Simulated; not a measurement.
A single point on C$_{3}$H$_{6}$Cl$_{2}$, SMILES `CCC(Cl)Cl`.

```yaml
crystal:
  periodic: [false, false, false]
  atoms:
    - {symbol: C, position_ang: [-0.794662, 0.259683, -1.003753]}
    - {symbol: C, position_ang: [0.050043, -0.641661, -0.125576]}
    - {symbol: C, position_ang: [0.750658, 0.046267, 1.024920]}
    - {symbol: Cl, position_ang: [-0.409110, 0.771835, 2.162164]}
    - {symbol: Cl, position_ang: [1.903945, 1.274215, 0.453161]}
    - {symbol: H, position_ang: [-0.188896, 1.041959, -1.463695]}
    - {symbol: H, position_ang: [-1.589485, 0.737519, -0.428964]}
    - {symbol: H, position_ang: [-1.257441, -0.323224, -1.801669]}
    - {symbol: H, position_ang: [0.829336, -1.131273, -0.718250]}
    - {symbol: H, position_ang: [-0.565178, -1.434242, 0.312144]}
    - {symbol: H, position_ang: [1.336090, -0.658079, 1.610219]}
basis:
  gaussian: {orbitals: def2-QZVPP}
correlation: {method: mp2}
```

```sh
$ dft run in.yaml --threads 4 --pin off --events-out ev --progress --plain
```

Shortened log:

```
Functional definition: HF
2905 factors; integrals over basis functions are off by at most 5.3e-4 eV
mean field evaluation 1: about -28193.0146 eV, gradient 3.3e1 eV
mean field evaluation 2: about -28193.2053 eV, gradient 3.3e1 eV
mean field evaluation 4: about -28196.2550 eV, gradient 3.7e0 eV
mean field evaluation 8: about -28196.3123 eV, gradient 3.4e-1 eV
mean field -28196.31287216 eV, -1036.1953859044 hartree, gradient 2.8e-6 eV, S^2 0.000000; 0 other end points of the search recorded, 0 dependent functions left out
13 core orbitals not correlated: weight in the atoms' cores, before any rotation towards them, 1.000 or more for the frozen orbitals, at most 0.000 for the correlated occupied ones
reference -28196.31287216 eV, -1036.1953859044 hartree; 16, 16 occupied and 462, 462 virtual orbitals, 2905 factors
second order -26.64437217 eV of doubles, -0.00000000 eV of singles
Total energy: -28222.95724433 eV, -1037.1745485216 hartree
```

It took 18 s on 4 threads of a server CPU on a shared host, with 3.4 GiB of host memory at the peak.

Hardware used for the timed runs behind this: 4 threads of Arm Neoverse V1. The machines were shared, and the program was a development build.
